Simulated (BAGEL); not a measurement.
**HF/3-21G (density fitting with qzvpp-jkfit) run of FHMgO (SMILES [OH][Mg][F])**

What is the energy change on altering one bond length of FHMgO at HF/3-21G (density fitting with qzvpp-jkfit)? 

The calculation is run with BAGEL 1.2.2.

## (1) The system as given

FHMgO: 4 atoms, total charge 0, spin state singlet. SMILES: `[OH][Mg][F]`. The coordinates come from a PBE0-D4/def2-TZVP relaxation.

Bond lengths: O1–Mg2 1.754 Å, Mg2–F3 1.751 Å, O1–H4 0.947 Å. Angles: O1–Mg2–F3 178.3°, Mg2–O1–H4 165.3°.

## (2) A single-point energy at HF/3-21G (density fitting with qzvpp-jkfit)

input.json reads:

```json
{ "bagel" : [

{
  "title" : "molecule",
  "basis" : "3-21g",
  "df_basis" : "qzvpp-jkfit",
  "angstrom" : true,
  "geometry" : [
    { "atom" : "O", "xyz" : [   -0.021800,    1.049600,   -0.217900 ] },
    { "atom" : "Mg", "xyz" : [   -0.028900,   -0.677200,    0.087200 ] },
    { "atom" : "F", "xyz" : [   -0.080700,   -2.405100,    0.364900 ] },
    { "atom" : "H", "xyz" : [    0.186900,    1.972400,   -0.254500 ] }
  ]
},
{ "title" : "hf" },
{ "title" : "print", "file" : "orbitals.molden", "orbitals" : true }

]}
```

Command:

```console
BAGEL_NUM_THREADS=1 BAGEL input.json > input.out
```

Standard output:

```text
* using 1 threads per process

  ===============================================================
  ===============================================================

  *** Geometry ***

  { "atom" : "O", "xyz" : [     -0.041196,      1.983457,     -0.411771 ] },
  { "atom" : "Mg", "xyz" : [     -0.054613,     -1.279723,      0.164784 ] },
  { "atom" : "F", "xyz" : [     -0.152501,     -4.544980,      0.689561 ] },
  { "atom" : "H", "xyz" : [      0.353190,      3.727296,     -0.480935 ] },

  Number of auxiliary basis functions:      284

  Since a DF basis is specified, we compute 2- and 3-index integrals:
    o Being stored without compression. Storage requirement is 0.002 GB

  Number of basis functions:       33
  Number of electrons      :       30

    * METHOD: MOLECULE                             0.05

  *** RHF ***

  === Nuclear Repulsion ===
    80.4015546537

      * DIIS with orbital gradients will be used.

  === RHF iteration (3-21g) ===
      0       -372.27400302          0.05351273           0.01
      1       -372.41962994          0.03295179           0.01
      2       -372.49334385          0.00126906           0.01
      3       -372.49356766          0.00050339           0.01
      4       -372.49359091          0.00011894           0.01
      5       -372.49359318          0.00002605           0.01
      6       -372.49359337          0.00000530           0.01
      7       -372.49359338          0.00000161           0.01
      8       -372.49359338          0.00000059           0.01
      9       -372.49359338          0.00000017           0.01
     10       -372.49359338          0.00000006           0.01
     11       -372.49359338          0.00000002           0.01
     12       -372.49359338          0.00000001           0.01
    * SCF iteration converged.

    * Permanent dipole moment:
           (   -0.231878,    -0.918788,     0.021560) a.u.

    * METHOD: HF                                   0.15

    * METHOD: PRINT                                0.00

  ===============================================================
```

Run time: 0.46 s. Hardware: 1 thread of AMD EPYC 7B13 (Zen 3), shared host; peak memory 0.081 GiB.

## (3) The distorted shape

hf.json reads:

```json
{ "bagel": [

{
  "title": "molecule",
  "basis": "3-21g",
  "df_basis": "qzvpp-jkfit",
  "angstrom": true,
  "geometry": [
    { "atom": "O", "xyz": [      -0.013280,       3.121727,      -0.584014 ] },
    { "atom": "Mg", "xyz": [      -0.028900,      -0.677200,       0.087200 ] },
    { "atom": "F", "xyz": [      -0.080700,      -2.405100,       0.364900 ] },
    { "atom": "H", "xyz": [       0.195420,       4.044527,      -0.620614 ] }
  ]
},

{
  "title": "hf"
},

{
  "title": "print",
  "file": "orbitals.molden",
  "orbitals": true
}

]}
```

Command:

```console
BAGEL_NUM_THREADS=1 BAGEL hf.json > hf.out
```

Standard output:

```text
* using 1 threads per process

  ===============================================================
  ===============================================================

  *** Geometry ***

  { "atom" : "O", "xyz" : [     -0.025096,      5.899209,     -1.103627 ] },
  { "atom" : "Mg", "xyz" : [     -0.054613,     -1.279723,      0.164784 ] },
  { "atom" : "F", "xyz" : [     -0.152501,     -4.544980,      0.689561 ] },
  { "atom" : "H", "xyz" : [      0.369290,      7.643048,     -1.172790 ] },

  Number of auxiliary basis functions:      284

  Since a DF basis is specified, we compute 2- and 3-index integrals:
    o Being stored without compression. Storage requirement is 0.002 GB

  Number of basis functions:       33
  Number of electrons      :       30

    * METHOD: MOLECULE                             0.05

  *** RHF ***

  === Nuclear Repulsion ===
    59.1334835886

      * DIIS with orbital gradients will be used.

  === RHF iteration (3-21g) ===
      0       -371.91944237          0.05669800           0.01
      1       -368.44477442          0.11749620           0.01
      2       -372.08752636          0.03546787           0.01
      3       -372.15997705          0.01971345           0.01
      4       -372.20656435          0.00508755           0.01
      5       -372.22123492          0.00294480           0.01
      6       -372.22861815          0.00521642           0.01
      7       -372.23075569          0.00299145           0.01
      8       -372.23325852          0.00199683           0.01
      9       -372.23348169          0.00060726           0.01
     10       -372.23368275          0.00009686           0.01
     11       -372.23368619          0.00005825           0.01
     12       -372.23368711          0.00004015           0.01
     13       -372.23368745          0.00000689           0.01
     14       -372.23368746          0.00000374           0.01
     15       -372.23368747          0.00000064           0.01
     16       -372.23368747          0.00000036           0.01
     17       -372.23368747          0.00000018           0.01
     18       -372.23368747          0.00000011           0.01
     19       -372.23368747          0.00000003           0.01
     20       -372.23368747          0.00000001           0.01
    * SCF iteration converged.

    * Permanent dipole moment:
           (   -0.030063,     0.904407,    -0.180655) a.u.

    * METHOD: HF                                   0.20

    * METHOD: PRINT                                0.00

  ===============================================================
```

Wall time 0.5 s (1 thread of AMD EPYC 7B13 (Zen 3), shared host); peak memory 0.081 GiB.

## (4) What came out

Level: HF/3-21G (density fitting with qzvpp-jkfit).

| quantity | value |
| --- | --- |
| first shape: total energy | -372.49359 Eh |
| first shape: dipole moment | 2.41 D |
| first shape: HOMO energy | -11.34 eV |
| first shape: LUMO energy | 1.66 eV |
| first shape: HOMO–LUMO gap | 13.01 eV |
| distorted shape: total energy | -372.23369 Eh |
| distorted shape: dipole moment | 2.35 D |
| distorted shape: HOMO energy | -6.56 eV |
| distorted shape: LUMO energy | -1.70 eV |
| distorted shape: HOMO–LUMO gap | 4.86 eV |
| energy change with the O1–Mg2 bond stretched from 1.754 to 3.858 Å | 7.072 eV |

**Reading.** One bond (distorted shape) is far stretched, which a spin-restricted single reference describes badly; a broken-symmetry solution may lie lower. With the O1–Mg2 bond stretched from 1.754 to 3.858 Å the energy rises by 7.07 eV (163 kcal/mol). The first shape isn't relaxed at this level, so the change isn't measured from a minimum. A restricted reference can't describe the breaking bond well at this length.
